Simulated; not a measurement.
## Rutile SnO2

Computed with PBE (plane waves, PAW).

Run with plane-wave cutoff 500 eV, 6×6×1 k mesh (along the axes of the cell as run), gaussian smearing 0.02 eV, scalar-relativistic PAW data made under PBE.

Cell: relaxed at this level.

* **surface energy of the (101) face**: 1.38 J/m²
* **ionisation potential of the slab**: 7.24 eV

The slab of 36 atoms is relaxed and unreconstructed.

Spin–orbit coupling is not included.

The computed numbers hold no vibrational or temperature effects.

It cost about 50 core-minutes (a rough figure) of CPU time.

The program is an electronic-structure code.
